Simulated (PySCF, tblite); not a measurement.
# CH₈NO+, a complex of two parts as drawn: NMR shifts, interaction energy, spin-spin couplings and core binding energies, part 2 of 3

tblite 0.8.0 and PySCF 2.14.0. Atoms count from 0, parts from 1. The steps go on from the part before.

## (5) Interaction energy: wB97M-D3(BJ)/def2-TZVPD

Job settings and geometry (Å):

```
{"job": {"kind": "inter", "xc": "wB97M-D3(BJ)", "basis": "def2-TZVPD", "pairs": false}, "charge": 1, "multiplicity": 1, "parts": [{"atoms": "0-3", "charge": 1, "multiplicity": 1}, {"atoms": "4-10", "charge": 0, "multiplicity": 1}]}
O      0.502892     0.469772     0.269641
H     -0.438389     0.323557     0.411918
H      1.264563     0.680914    -1.173503
H      0.904664     0.529740     1.143089
C      2.040336    -0.620869    -2.641371
N      1.761054     0.736353    -2.105501
H      1.089701    -1.147527    -2.771445
H      2.663725    -1.158998    -1.920440
H      2.559196    -0.537252    -3.601237
H      2.622458     1.272034    -1.969698
H      1.171198     1.279241    -2.741886
```

Method: wB97M-D3(BJ)/def2-TZVPD interaction energy, counterpoise and uncorrected, gas phase.

Log:

```text
part 1, own basis, geometry of the cluster
coarse grid: 12600 points
cycle   1  E = -76.5899699294  dE =  1.924e-01  |g| = 3.848e-01  |ddm| = 9.970e-01
cycle   2  E = -76.5972146505  dE = -7.245e-03  |g| = 4.062e-01  |ddm| = 3.294e-01
cycle   3  E = -76.6233547159  dE = -2.614e-02  |g| = 3.136e-02  |ddm| = 1.453e-01
cycle   4  E = -76.6237164560  dE = -3.617e-04  |g| = 6.315e-03  |ddm| = 2.748e-02
cycle   5  E = -76.6237296290  dE = -1.317e-05  |g| = 1.186e-03  |ddm| = 5.119e-03
cycle   6  E = -76.6237303100  dE = -6.810e-07  |g| = 2.076e-04  |ddm| = 1.382e-03
final grid: 27328 points
cycle   7  E = -76.6237149015  dE = -4.875e-08  |g| = 1.064e-04  |ddm| = 4.347e-04
cycle   8  E = -76.6237149123  dE = -1.082e-08  |g| = 7.485e-05  |ddm| = 1.550e-04
cycle   9  E = -76.6237149153  dE = -3.018e-09  |g| = 4.483e-05  |ddm| = 6.415e-05
cycle  10  E = -76.6237149181  dE = -2.736e-09  |g| = 1.101e-05  |ddm| = 1.057e-04
cycle  11  E = -76.6237149183  dE = -2.699e-10  |g| = 3.513e-06  |ddm| = 3.603e-05
converged SCF energy = -76.6237149183

part 2, own basis, geometry of the cluster
coarse grid: 22664 points
cycle   1  E = -95.8917701515  dE = -3.329e-02  |g| = 2.676e-01  |ddm| = 1.755e+00
cycle   2  E = -95.8996318952  dE = -7.862e-03  |g| = 2.302e-01  |ddm| = 7.694e-01
cycle   3  E = -95.9096207739  dE = -9.989e-03  |g| = 2.658e-02  |ddm| = 2.183e-01
cycle   4  E = -95.9097882651  dE = -1.675e-04  |g| = 6.170e-03  |ddm| = 5.755e-02
cycle   5  E = -95.9098022678  dE = -1.400e-05  |g| = 1.559e-03  |ddm| = 2.049e-02
cycle   6  E = -95.9098033469  dE = -1.079e-06  |g| = 6.361e-04  |ddm| = 6.772e-03
final grid: 49064 points
cycle   7  E = -95.9097793900  dE = -1.467e-07  |g| = 3.767e-04  |ddm| = 4.091e-03
cycle   8  E = -95.9097794220  dE = -3.196e-08  |g| = 2.940e-04  |ddm| = 1.402e-03
cycle   9  E = -95.9097794423  dE = -2.032e-08  |g| = 4.140e-05  |ddm| = 3.383e-04
cycle  10  E = -95.9097794445  dE = -2.191e-09  |g| = 2.750e-05  |ddm| = 5.219e-04
cycle  11  E = -95.9097794448  dE = -3.295e-10  |g| = 3.943e-06  |ddm| = 1.543e-04
converged SCF energy = -95.9097794448

part 1, own basis, relaxed alone
coarse grid: 12600 points
cycle   1  E = -76.7253395251  dE =  3.533e-01  |g| = 2.944e-01  |ddm| = 1.018e+00
cycle   2  E = -76.7440962197  dE = -1.876e-02  |g| = 1.151e-01  |ddm| = 2.025e-01
cycle   3  E = -76.7457207376  dE = -1.625e-03  |g| = 5.333e-02  |ddm| = 5.507e-02
cycle   4  E = -76.7461470905  dE = -4.264e-04  |g| = 8.056e-03  |ddm| = 2.338e-02
cycle   5  E = -76.7461579051  dE = -1.081e-05  |g| = 7.973e-04  |ddm| = 3.120e-03
cycle   6  E = -76.7461580810  dE = -1.759e-07  |g| = 6.009e-05  |ddm| = 8.220e-04
final grid: 27328 points
cycle   7  E = -76.7461525761  dE = -3.655e-09  |g| = 4.786e-05  |ddm| = 3.226e-04
cycle   8  E = -76.7461525763  dE = -1.716e-10  |g| = 4.406e-05  |ddm| = 5.658e-05
cycle   9  E = -76.7461525765  dE = -2.818e-10  |g| = 2.693e-06  |ddm| = 1.571e-05
converged SCF energy = -76.7461525765

part 2, own basis, relaxed alone
coarse grid: 22664 points
cycle   1  E = -95.8934377381  dE =  1.510e-02  |g| = 2.659e-01  |ddm| = 1.744e+00
cycle   2  E = -95.9015693752  dE = -8.132e-03  |g| = 2.239e-01  |ddm| = 7.185e-01
cycle   3  E = -95.9109510983  dE = -9.382e-03  |g| = 2.619e-02  |ddm| = 2.001e-01
cycle   4  E = -95.9111148269  dE = -1.637e-04  |g| = 5.963e-03  |ddm| = 5.699e-02
cycle   5  E = -95.9111281457  dE = -1.332e-05  |g| = 1.297e-03  |ddm| = 2.031e-02
cycle   6  E = -95.9111290262  dE = -8.805e-07  |g| = 5.628e-04  |ddm| = 7.044e-03
final grid: 49064 points
cycle   7  E = -95.9111015171  dE = -1.148e-07  |g| = 3.297e-04  |ddm| = 5.727e-03
cycle   8  E = -95.9111015410  dE = -2.386e-08  |g| = 2.579e-04  |ddm| = 1.525e-03
cycle   9  E = -95.9111015563  dE = -1.535e-08  |g| = 3.448e-05  |ddm| = 3.131e-04
cycle  10  E = -95.9111015579  dE = -1.624e-09  |g| = 2.189e-05  |ddm| = 5.005e-04
cycle  11  E = -95.9111015581  dE = -2.010e-10  |g| = 3.316e-06  |ddm| = 1.205e-04
converged SCF energy = -95.9111015581

cluster
final grid: 76384 points
cycle   1  E = -172.7486526852  dE = -2.318e-01  |g| = 2.331e-01  |ddm| = 1.865e+00
cycle   2  E = -172.7618284814  dE = -1.318e-02  |g| = 1.370e-01  |ddm| = 3.945e-01
cycle   3  E = -172.7654596450  dE = -3.631e-03  |g| = 3.798e-02  |ddm| = 1.067e-01
cycle   4  E = -172.7658355345  dE = -3.759e-04  |g| = 1.097e-02  |ddm| = 5.301e-02
cycle   5  E = -172.7658751798  dE = -3.965e-05  |g| = 3.005e-03  |ddm| = 2.285e-02
cycle   6  E = -172.7658768124  dE = -1.633e-06  |g| = 9.454e-04  |ddm| = 3.312e-03
cycle   7  E = -172.7658770446  dE = -2.323e-07  |g| = 1.352e-04  |ddm| = 1.197e-03
cycle   8  E = -172.7658770537  dE = -9.098e-09  |g| = 3.248e-05  |ddm| = 2.989e-04
cycle   9  E = -172.7658770542  dE = -4.283e-10  |g| = 1.375e-05  |ddm| = 8.148e-05
converged SCF energy = -172.7658770542

part 1 in the basis of the cluster
final grid: 76384 points
cycle   1  E = -76.6239785362  dE = -2.721e-04  |g| = 2.859e-03  |ddm| = 9.521e-01
cycle   2  E = -76.6239814914  dE = -2.955e-06  |g| = 4.292e-04  |ddm| = 1.299e-01
cycle   3  E = -76.6239815436  dE = -5.216e-08  |g| = 3.034e-04  |ddm| = 1.768e-02
cycle   4  E = -76.6239815582  dE = -1.469e-08  |g| = 3.068e-05  |ddm| = 3.337e-04
cycle   5  E = -76.6239815585  dE = -2.712e-10  |g| = 3.272e-06  |ddm| = 1.955e-04
converged SCF energy = -76.6239815585

part 2 in the basis of the cluster
final grid: 76384 points
cycle   1  E = -95.9100041788  dE = -2.271e-04  |g| = 3.247e-03  |ddm| = 1.290e+00
cycle   2  E = -95.9100122305  dE = -8.052e-06  |g| = 7.408e-04  |ddm| = 2.142e-01
cycle   3  E = -95.9100127478  dE = -5.173e-07  |g| = 4.802e-04  |ddm| = 4.668e-02
cycle   4  E = -95.9100127996  dE = -5.179e-08  |g| = 6.390e-05  |ddm| = 2.647e-03
cycle   5  E = -95.9100128046  dE = -4.943e-09  |g| = 1.581e-05  |ddm| = 1.397e-03
cycle   6  E = -95.9100128047  dE = -1.426e-10  |g| = 7.107e-06  |ddm| = 8.960e-05
converged SCF energy = -95.9100128047

Interaction energy (kcal/mol)
  counterpoise     -146.898
  uncorrected      -147.218
  dispersion part    -1.389
  deformation        77.555
  binding           -69.343

Decomposition of the uncorrected value (kcal/mol)
  electrostatic     -52.738
  Pauli              63.167
  orbital          -156.257
  dispersion         -1.389

Charge of each part in the cluster: 0.726 0.274
```

Wall time 40 s (1 thread of Arm Neoverse V2, shared host); peak memory 0.62 GiB.

Contacts at this geometry (a selection, picked against the atoms' radii; other short pairs can be missing):

```csv
atoms,distance (Å),kind (by distance and angle),angle (°)
H2···N5,1.06,bonding distance,–
```

The decomposition goes in steps from the parts' own densities: electrostatics between them unchanged, then the rise on making their orbitals orthogonal (called Pauli here; it holds the exchange-correlation between the parts too, so it can be small or negative at long range), then orbital relaxation, then the dispersion term. Charges of the parts share the cluster's density out in proportion to the parts' own densities.

The SCF energies in the log hold no dispersion term; the tabulated energies do.

The parts:

```csv
part,SMILES,deformation (kcal/mol),HOMO alone (eV),charge in the cluster (e)
1,[OH3+],76.72,-23.29,0.726
2,CN,0.83,-9.32,0.274
```

At this geometry H2 has moved to N5 of another part (1.06 Å), so this energy is mostly that of cutting a chemical bond between strained fragments, not an intermolecular interaction.

## (6) Counterpoise and decomposition: PBE0-D3(BJ)/def2-TZVPD

Same as in step 5 but for these lines:

```diff
@@ -1,2 +1,2 @@
-{"job": {"kind": "inter", "xc": "wB97M-D3(BJ)", "basis": "def2-TZVPD", "pairs": false}, "charge": 1, "multiplicity": 1, "parts": [{"atoms": "0-3", "charge": 1, "multiplicity": 1}, {"atoms": "4-10", "charge": 0, "multiplicity": 1}]}
+{"job": {"kind": "inter", "xc": "PBE0", "basis": "def2-TZVPD", "disp": "d3bj"}, "charge": 1, "multiplicity": 1, "parts": [{"atoms": "0-3", "charge": 1, "multiplicity": 1}, {"atoms": "4-10", "charge": 0, "multiplicity": 1}]}
 O      0.502892     0.469772     0.269641
```

Method: PBE0-D3(BJ)/def2-TZVPD interaction energy, counterpoise and uncorrected, gas phase.

Log:

```text
part 1, own basis, geometry of the cluster
coarse grid: 2952 points
cycle   1  E = -76.4822930420  dE =  2.878e-01  |g| = 4.864e-01  |ddm| = 1.000e+00
cycle   2  E = -76.3995297293  dE =  8.276e-02  |g| = 8.392e-01  |ddm| = 5.538e-01
cycle   3  E = -76.5323053392  dE = -1.328e-01  |g| = 3.067e-02  |ddm| = 3.403e-01
cycle   4  E = -76.5326012055  dE = -2.959e-04  |g| = 7.690e-03  |ddm| = 2.570e-02
cycle   5  E = -76.5326147734  dE = -1.357e-05  |g| = 9.731e-04  |ddm| = 3.932e-03
cycle   6  E = -76.5326149543  dE = -1.809e-07  |g| = 2.052e-04  |ddm| = 4.796e-04
final grid: 27328 points
cycle   7  E = -76.5305355476  dE = -2.036e-05  |g| = 1.523e-03  |ddm| = 9.148e-03
cycle   8  E = -76.5305352175  dE =  3.301e-07  |g| = 1.935e-03  |ddm| = 1.311e-03
cycle   9  E = -76.5305358655  dE = -6.481e-07  |g| = 3.296e-04  |ddm| = 8.585e-04
cycle  10  E = -76.5305358840  dE = -1.851e-08  |g| = 1.398e-05  |ddm| = 1.182e-04
cycle  11  E = -76.5305358841  dE = -5.733e-11  |g| = 3.168e-06  |ddm| = 1.134e-05
converged SCF energy = -76.5305358841

part 2, own basis, geometry of the cluster
coarse grid: 5248 points
cycle   1  E = -95.7569405272  dE = -6.143e-02  |g| = 3.328e-01  |ddm| = 1.728e+00
cycle   2  E = -95.7401429216  dE =  1.680e-02  |g| = 4.443e-01  |ddm| = 1.183e+00
cycle   3  E = -95.7835973127  dE = -4.345e-02  |g| = 3.502e-02  |ddm| = 5.992e-01
cycle   4  E = -95.7837950537  dE = -1.977e-04  |g| = 1.607e-02  |ddm| = 3.301e-02
cycle   5  E = -95.7838492927  dE = -5.424e-05  |g| = 3.197e-03  |ddm| = 1.020e-02
cycle   6  E = -95.7838516017  dE = -2.309e-06  |g| = 2.807e-04  |ddm| = 3.142e-03
final grid: 49064 points
cycle   7  E = -95.7770560240  dE = -2.481e-05  |g| = 6.470e-03  |ddm| = 7.352e-02
cycle   8  E = -95.7770510772  dE =  4.947e-06  |g| = 8.014e-03  |ddm| = 1.559e-02
cycle   9  E = -95.7770654171  dE = -1.434e-05  |g| = 6.360e-04  |ddm| = 8.216e-03
cycle  10  E = -95.7770654930  dE = -7.585e-08  |g| = 2.004e-04  |ddm| = 5.970e-04
cycle  11  E = -95.7770655013  dE = -8.360e-09  |g| = 2.499e-05  |ddm| = 1.325e-04
cycle  12  E = -95.7770655015  dE = -1.463e-10  |g| = 2.697e-06  |ddm| = 4.112e-05
converged SCF energy = -95.7770655015

part 1, own basis, relaxed alone
coarse grid: 2952 points
cycle   1  E = -76.6400782569  dE =  3.689e-01  |g| = 3.360e-01  |ddm| = 1.016e+00
cycle   2  E = -76.6420626546  dE = -1.984e-03  |g| = 3.294e-01  |ddm| = 2.490e-01
cycle   3  E = -76.6586458102  dE = -1.658e-02  |g| = 5.371e-02  |ddm| = 1.345e-01
cycle   4  E = -76.6590986854  dE = -4.529e-04  |g| = 5.066e-03  |ddm| = 2.173e-02
cycle   5  E = -76.6591024190  dE = -3.734e-06  |g| = 2.376e-04  |ddm| = 1.797e-03
final grid: 27328 points
cycle   6  E = -76.6553024212  dE = -2.424e-05  |g| = 1.014e-03  |ddm| = 8.981e-03
cycle   7  E = -76.6553025361  dE = -1.150e-07  |g| = 2.846e-04  |ddm| = 6.058e-04
cycle   8  E = -76.6553025435  dE = -7.331e-09  |g| = 1.757e-04  |ddm| = 1.532e-04
cycle   9  E = -76.6553025479  dE = -4.425e-09  |g| = 4.936e-05  |ddm| = 7.848e-05
cycle  10  E = -76.6553025483  dE = -3.828e-10  |g| = 2.741e-06  |ddm| = 1.851e-05
converged SCF energy = -76.6553025483

part 2, own basis, relaxed alone
coarse grid: 5248 points
cycle   1  E = -95.7585454739  dE = -2.177e-02  |g| = 3.365e-01  |ddm| = 1.727e+00
cycle   2  E = -95.7417718337  dE =  1.677e-02  |g| = 4.466e-01  |ddm| = 1.114e+00
cycle   3  E = -95.7856486153  dE = -4.388e-02  |g| = 3.235e-02  |ddm| = 5.689e-01
cycle   4  E = -95.7858199383  dE = -1.713e-04  |g| = 1.436e-02  |ddm| = 3.180e-02
cycle   5  E = -95.7858619874  dE = -4.205e-05  |g| = 3.292e-03  |ddm| = 9.173e-03
cycle   6  E = -95.7858644121  dE = -2.425e-06  |g| = 2.818e-04  |ddm| = 3.144e-03
final grid: 49064 points
cycle   7  E = -95.7787852633  dE = -2.491e-05  |g| = 6.181e-03  |ddm| = 8.596e-02
cycle   8  E = -95.7787806427  dE =  4.621e-06  |g| = 7.693e-03  |ddm| = 1.364e-02
cycle   9  E = -95.7787938550  dE = -1.321e-05  |g| = 5.472e-04  |ddm| = 7.568e-03
cycle  10  E = -95.7787939097  dE = -5.470e-08  |g| = 2.015e-04  |ddm| = 5.237e-04
cycle  11  E = -95.7787939181  dE = -8.326e-09  |g| = 2.565e-05  |ddm| = 1.448e-04
cycle  12  E = -95.7787939182  dE = -1.603e-10  |g| = 3.292e-06  |ddm| = 3.741e-05
converged SCF energy = -95.7787939182

cluster
final grid: 76384 points
cycle   1  E = -172.5218264311  dE = -2.264e-01  |g| = 3.020e-01  |ddm| = 1.976e+00
cycle   2  E = -172.5313542097  dE = -9.528e-03  |g| = 2.522e-01  |ddm| = 6.904e-01
cycle   3  E = -172.5446267326  dE = -1.327e-02  |g| = 5.846e-02  |ddm| = 1.954e-01
cycle   4  E = -172.5452596365  dE = -6.329e-04  |g| = 8.097e-03  |ddm| = 3.623e-02
cycle   5  E = -172.5452730154  dE = -1.338e-05  |g| = 2.604e-03  |ddm| = 9.873e-03
cycle   6  E = -172.5452739648  dE = -9.494e-07  |g| = 1.336e-03  |ddm| = 3.120e-03
cycle   7  E = -172.5452742653  dE = -3.005e-07  |g| = 8.440e-05  |ddm| = 7.231e-04
cycle   8  E = -172.5452742666  dE = -1.318e-09  |g| = 4.471e-05  |ddm| = 1.697e-04
cycle   9  E = -172.5452742671  dE = -4.641e-10  |g| = 6.142e-06  |ddm| = 3.659e-05
converged SCF energy = -172.5452742671

part 1 in the basis of the cluster
final grid: 76384 points
cycle   1  E = -76.5308304926  dE = -3.046e-04  |g| = 1.298e-03  |ddm| = 1.083e+00
cycle   2  E = -76.5308309466  dE = -4.540e-07  |g| = 3.654e-04  |ddm| = 5.403e-02
cycle   3  E = -76.5308309222  dE =  2.442e-08  |g| = 5.408e-04  |ddm| = 2.527e-03
cycle   4  E = -76.5308309746  dE = -5.247e-08  |g| = 2.625e-05  |ddm| = 2.902e-04
cycle   5  E = -76.5308309748  dE = -1.818e-10  |g| = 1.914e-06  |ddm| = 2.571e-05
converged SCF energy = -76.5308309748

part 2 in the basis of the cluster
final grid: 76384 points
cycle   1  E = -95.7772721292  dE = -2.084e-04  |g| = 1.414e-03  |ddm| = 1.300e+00
cycle   2  E = -95.7772732362  dE = -1.107e-06  |g| = 7.674e-04  |ddm| = 8.045e-02
cycle   3  E = -95.7772732998  dE = -6.362e-08  |g| = 5.934e-04  |ddm| = 4.467e-03
cycle   4  E = -95.7772733719  dE = -7.213e-08  |g| = 2.784e-05  |ddm| = 1.849e-03
cycle   5  E = -95.7772733721  dE = -1.743e-10  |g| = 1.345e-05  |ddm| = 6.354e-05
converged SCF energy = -95.7772733721

Interaction energy (kcal/mol)
  counterpoise     -149.669
  uncorrected      -149.992
  dispersion part    -0.842
  deformation        79.313
  binding           -70.355

Decomposition of the uncorrected value (kcal/mol)
  electrostatic     -54.218
  Pauli              61.870
  orbital          -156.801
  dispersion         -0.842

Charge of each part in the cluster: 0.721 0.279
```

Run time: 16 s. Hardware: 1 thread of Arm Neoverse V2, shared host; peak memory 0.62 GiB.

Counterpoise interaction energy: -149.7 kcal/mol.

At this geometry H2 has moved to N5 of another part (1.06 Å), so this energy is mostly that of cutting a chemical bond between strained fragments, not an intermolecular interaction.

(Part 2 of 3 ends here.)
